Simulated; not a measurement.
System: disodium, Na2 (charge 0, singlet). SMILES: [Na][Na]
Geometry from a B3LYP-D3(BJ)/def2-TZVP optimisation:
```
Na
Na 1 3.0545
```

Wanted: vertical electron affinity to the doublet, in eV. Conventions: 6-31G* and kin with 6d, 5d where marked; spin-orbit terms left out; each state is the SCF solution reached for its charge and spin; UHF or UKS for open shells; non-relativistic. Ab initio and DFT rows: single points at B3LYP-D3(BJ) geometries.

```json
[
 {"species": "charge -1, doublet", "coefficient": "-1", "E at B3LYP/6-31G*, Eh": "-324.59950", "E at wB97M-V/def2-TZVPD, Eh": "-324.55145"},
 {"species": "charge 0, singlet", "coefficient": "+1", "E at B3LYP/6-31G*, Eh": "-324.58691", "E at wB97M-V/def2-TZVPD, Eh": "-324.54347"}
]
```

 1 Eh = 27.2114 eV.

Question: Work the quantity out at each level.

Answer: 
- B3LYP/6-31G*: the sum of coefficient times E is 0.01259 Eh, or 0.343 eV. Result: 0.34 eV.
- wB97M-V/def2-TZVPD: the sum of coefficient times E is 0.00798 Eh, or 0.217 eV. Result: 0.22 eV.
